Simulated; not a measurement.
CH₅NOS₂ (`NC(O)SS`). Total charge 0; spin multiplicity 1.

Z-matrix (Å, degrees):
```
C
O 1 1.394
S 1 1.851 2 107.1
N 1 1.421 2 109.7 3 -127.6
H 1 1.099 2 112.2 3 110.8
H 2 0.964 1 105.7 3 161.1
S 3 2.033 1 101.4 2 -72.4
H 4 1.017 1 109.7 2 71.7
H 4 1.012 1 111.5 2 -168.0
H 7 1.348 3 98.9 1 82.7
```

(1) List the harmonic frequencies (cm⁻¹, unscaled) at PBE0-D4/def2-TZVP. (An estimate is asked.)

(2) Is this a minimum?

(3) Give the ideal-gas thermochemistry at 298.15 K and 1 bar (rigid rotor, harmonic oscillator; point group C1, symmetry number 1).

(4) And at 400, 500, 600, 800 and 1000 K?

(5) Rotational constants (cm⁻¹)?

## Answers

(1) Computed: 84, 170, 293, 313, 390, 394, 469, 537, 579, 647, 881, 893, 1002, 1161, 1187, 1293, 1352, 1399, 1648, 2659, 3010, 3488, 3609, 3814.

(2) Yes, all 24 modes are real.

(3) Zero-point energy 187.0 kJ/mol; H(298) − E = 207.0 kJ/mol; entropy 338.7 J/(mol·K), of which translation 167.6, rotation 113.6, vibration 57.5; G(298) − E = 106.0 kJ/mol. Modes under 100 cm⁻¹ are hindered rotations or soft bends, so the harmonic entropy is rough.

(4) 
```csv
T (K),H − E (kJ/mol),S (J/mol/K),G − E (kJ/mol)
400,218.6,372.1,69.7
500,231.7,401.4,31.0
600,246.2,427.7,-10.4
800,278.2,473.6,-100.7
1000,313.2,512.6,-199.4
```

(5) 0.1568, 0.07178, 0.06713.

Wall-clock times of runs on this molecule (10 atoms): PBE0-D4/def2-TZVP relaxation, 2.6 min; PBE0-D4/def2-TZVP vibrational analysis, 6.7 min. They ran on 4 threads (processor not recorded). The program was a development build.
